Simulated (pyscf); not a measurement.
One four-centre exchange on the singlet surface with elements of a group swapped. CCSD(T)/def2-TZVPP + ΔMP2(QZVPP), kcal/mol, from the separated reactants. Single points on ωB97X-D3(BJ)/def2-SVP structures (PySCF, gas phase). Correlated levels are frozen-core, on RHF or UHF. ΔMP2 is the change of the MP2 total energy from the triple- to the quadruple-zeta basis.

```csv
step,barrier,reaction energy,imaginary mode (i cm⁻¹)
`[FH]` + `[OH][Si][F]` [singlet] → `[F][Si][F]` [singlet] + `[OH2]`,5.7,-7.8,512
`[ClH]` + `[OH][Si][Cl]` [singlet] → `[Cl][Si][Cl]` [singlet] + `[OH2]`,(withheld),(withheld),827
```

Question: Fill in the missing entries.

Answer: 
- `[ClH]` + `[OH][Si][Cl]` [singlet] → `[Cl][Si][Cl]` [singlet] + `[OH2]`, barrier: 11.0
- `[ClH]` + `[OH][Si][Cl]` [singlet] → `[Cl][Si][Cl]` [singlet] + `[OH2]`, reaction energy: +4.1

Row 1: On the product side the descent ends in an adduct with a O–Si contact, 12.2 kcal/mol under the separated species and 22.1 kcal/mol under the saddle at ωB97X-D3(BJ)/def2-TZVP. Row 2: On the product side the descent ends in an adduct with a O–Si contact, 15.0 kcal/mol under the separated species and 18.6 kcal/mol under the saddle at ωB97X-D3(BJ)/def2-TZVP. Each row is the saddle that its search found. The CCSD(T) − MP2 part came from the unnamed code, without density fitting, on the same reference.
